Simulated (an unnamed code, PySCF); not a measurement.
Dimer: CH4 (SMILES C) (first 5 atoms) with C2H4 (SMILES C=C); geometry from B3LYP-D3(BJ)/def2-TZVP.
(charge 0, multiplicity 1):
```xyz
11

C      0.011    -0.014    -0.449
H      0.575     0.141     0.469
H      0.588     0.348    -1.300
H     -0.193    -1.077    -0.575
H     -0.931     0.531    -0.392
C     -0.521     0.019     3.256
C      0.504     0.004     4.094
H     -0.912    -0.890     2.816
H     -1.012     0.942     2.971
H      0.895     0.915     4.532
H      0.996    -0.919     4.377
```

Quantity: the interaction energy.

Interaction energies are E(AB) − E(A) − E(B) at the monomers' geometry in the complex; basis-set methods are counterpoise corrected.

Cores are frozen in the correlated methods. CBS: X⁻³ extrapolation of the correlation energy, Hartree–Fock from the larger set.

The values were computed with the unnamed code (Gaussian orbitals); PySCF for the dispersion terms.

Costs are ratios of core time to PBE/def2-TZVPPD (roughly 2.9 s), for whole runs (searches for the state included, and forces where a run took them) on one shared machine, so rough; each difference counts from -0.56 kcal/mol (MP2/CBS(aug-cc-pVDZ, aug-cc-pVTZ) + ΔCCSD(T)/aug-cc-pVDZ, a level with limits of its own).

| level | basis functions | cost |
|---|---|---|
| PBE/def2-TZVPPD | 247 | ×1 |
| revPBE-D3(BJ)/def2-TZVPPD | 247 | ×1 |
| BHLYP/def2-TZVPPD | 247 | ×1 |
| BHLYP-D3(BJ)/def2-TZVPPD | 247 | ×1 |
| B3LYP/def2-TZVPPD | 247 | ×2 |
| PBE0-D3(BJ)/def2-TZVPPD | 247 | ×2 |
| CAM-B3LYP/def2-TZVPPD | 247 | ×2 |
| B2PLYP-D3(BJ)/def2-TZVPPD | 247 | ×3 |
| wB97X-V/def2-TZVPPD | 247 | ×3 |
| B97M-V/def2-TZVPPD | 247 | ×3 |
| wB97M-V/def2-TZVPPD | 247 | ×4 |
| CCSD(T)/aug-cc-pVDZ | 141 | ×8 |

Each difference (kcal/mol): PBE/def2-TZVPPD 0.40; revPBE-D3(BJ)/def2-TZVPPD -0.11; BHLYP/def2-TZVPPD 0.70; BHLYP-D3(BJ)/def2-TZVPPD 0.00; B3LYP/def2-TZVPPD 0.90; PBE0-D3(BJ)/def2-TZVPPD -0.14; CAM-B3LYP/def2-TZVPPD 0.60; B2PLYP-D3(BJ)/def2-TZVPPD 0.11; wB97X-V/def2-TZVPPD 0.02; B97M-V/def2-TZVPPD 0.04; wB97M-V/def2-TZVPPD 0.07; CCSD(T)/aug-cc-pVDZ 0.14.

The unnamed code is a program for electronic structure.
